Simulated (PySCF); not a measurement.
Molfile (atoms numbered from 1):
```
C4H12N2
     RDKit          3D

 18 17  0  0  0  0  0  0  0  0999 V2000
   -2.2734    0.1780    0.2019 C   0  0  0  0  0  0  0  0  0  0  0  0
   -0.9899   -0.4492   -0.3149 C   0  0  0  0  0  0  0  0  0  0  0  0
    0.2487   -0.1325    0.5316 C   0  0  2  0  0  0  0  0  0  0  0  0
    0.5003    1.2891    0.7312 N   0  0  0  0  0  0  0  0  0  0  0  0
    1.5059   -0.7617   -0.0704 C   0  0  0  0  0  0  0  0  0  0  0  0
    1.8963   -0.0563   -1.2790 N   0  0  0  0  0  0  0  0  0  0  0  0
   -2.2061    1.2774    0.2193 H   0  0  0  0  0  0  0  0  0  0  0  0
   -2.5017   -0.1555    1.2282 H   0  0  0  0  0  0  0  0  0  0  0  0
   -3.1349   -0.0845   -0.4304 H   0  0  0  0  0  0  0  0  0  0  0  0
   -0.7820   -0.1161   -1.3465 H   0  0  0  0  0  0  0  0  0  0  0  0
   -1.1095   -1.5456   -0.3660 H   0  0  0  0  0  0  0  0  0  0  0  0
    0.1086   -0.5790    1.5332 H   0  0  0  0  0  0  0  0  0  0  0  0
    0.4118    1.7707   -0.1639 H   0  0  0  0  0  0  0  0  0  0  0  0
   -0.2012    1.6988    1.3426 H   0  0  0  0  0  0  0  0  0  0  0  0
    2.2935   -0.7734    0.7100 H   0  0  0  0  0  0  0  0  0  0  0  0
    1.2908   -1.8121   -0.3272 H   0  0  0  0  0  0  0  0  0  0  0  0
    2.3503    0.8178   -1.0190 H   0  0  0  0  0  0  0  0  0  0  0  0
    2.5869   -0.5898   -1.8002 H   0  0  0  0  0  0  0  0  0  0  0  0
  1  2  1  0
  2  3  1  0
  3  4  1  0
  3  5  1  0
  5  6  1  0
  1  7  1  0
  1  8  1  0
  1  9  1  0
  2 10  1  0
  2 11  1  0
  3 12  1  1
  4 13  1  0
  4 14  1  0
  5 15  1  0
  5 16  1  0
  6 17  1  0
  6 18  1  0
M  END
```

Geometry: PBE0-D3(BJ)/def2-SVP; GIAO shifts from PySCF 2.14.0 with density-fitted response routines, gas phase, non-relativistic, averaged over equivalent atoms.

At PBE0/pcSseg-1 (162 basis functions, 13 s wall time on 1 thread of an x86-64 server CPU, shared host):
```
   atoms  δ (ppm)
      C3     54.4
      C5     50.7
      C2     29.6
      C1     12.5
      N4     34.5
      N6     23.9
     H15     3.23
     H16     2.20
     H12     2.01
     H10     1.95
     H11     0.96
H7/H8/H9     0.89
 H13/H14     0.31
 H17/H18     0.29
```

Referencing at the same level of theory: ¹³C (σref 184.41) and ¹H (σref 31.27) against TMS; ¹⁵N (σref 265.67) against NH3.

Task: What do these become at CAM-B3LYP/pcSseg-1?

Result: 
| atoms | δ at CAM-B3LYP/pcSseg-1 | change |
| --- | --- | --- |
| C3 | 55.0 | +0.6 |
| C5 | 51.3 | +0.6 |
| C2 | 30.2 | +0.6 |
| C1 | 12.3 | -0.2 |
| N4 | 36.9 | +2.4 |
| N6 | 25.6 | +1.7 |
| H15 | 3.19 | -0.04 |
| H16 | 2.19 | -0.01 |
| H12 | 1.98 | -0.03 |
| H10 | 1.97 | +0.02 |
| H11 | 0.94 | -0.02 |
| H7/H8/H9 | 0.91 | +0.02 |
| H13/H14 | 0.35 | +0.04 |
| H17/H18 | 0.33 | +0.04 |

δ = σ(ref) − σ, references computed at the same level: TMS for ¹³C (182.45 ppm), ¹H (31.33 ppm); ¹⁵N (267.29 ppm) against NH3.

The largest change is at N4 (amine nitrogen). Cost: 162 basis functions, 16 s wall time on 1 thread of an x86-64 server CPU, shared host. The order of the carbon signals is the same at both levels.

Experimental scales use liquid or dissolved standards, which lie at an offset from isolated NH3 (liquid NH3: subtract about 20 ppm).
